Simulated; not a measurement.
Input file:

```yaml
crystal:
  periodic: [false, false, false]
  atoms:
    - {symbol: O, position_ang: [0.000157, -0.000104, -0.041923]}
    - {symbol: H, position_ang: [0.941031, 0.014170, 0.225305]}
    - {symbol: H, position_ang: [-0.483545, 0.809421, 0.218000]}
    - {symbol: H, position_ang: [-0.459974, -0.821935, 0.222149]}
basis:
  gaussian: {orbitals: def2-mTZVP}
total_charge: 1
correlation: {active_space: {ras: {orbitals: [5, 0, 28], electrons: 7, max_holes: 2, max_particles: 2}, fixed_orbitals: true}}
scf: {lower_state_search: off}
```

```sh
$ dft run in.yaml --threads 1 --pin off --events-out ev --progress --plain --max-ram 2393MiB
```

(1) What does the program do with this input?

Answers

(1) Stopped by an error. The input was made wrong on purpose (electron count of the space is wrong), so the run isn't a sound calculation of what was asked.
```
these checks for a lower state are left out or cut short: stability, starts, cluster_reference, orbital_swaps, neighbouring_geometries, increment
321 factors; integrals over basis functions are off by at most 1.1e-3 eV
mean field evaluation 1: about -2071.3748 eV, gradient 6.3e1 eV
mean field evaluation 2: about -2071.3749 eV, gradient 6.3e1 eV
mean field evaluation 4: about -2077.0083 eV, gradient 1.7e0 eV
mean field evaluation 8: about -2077.0196 eV, gradient 5.3e-2 eV
mean field -2077.01957387 eV, -76.3290614852 hartree, gradient 4.3e-6 eV, S^2 0.000000; 0 other end points of the search recorded, 0 dependent functions left out
reference -2077.01957387 eV, -76.3290614852 hartree; 5, 5 occupied and 28, 28 virtual orbitals, 321 factors
Error: 7 electrons in 33 orbitals form no window around the highest filled level of the reference
```

The calculation behind this (4 atoms in its input) lasted 0.09 s of wall time on one thread of Arm Neoverse V2. The host was shared, so the time is rough. The program was a development build.
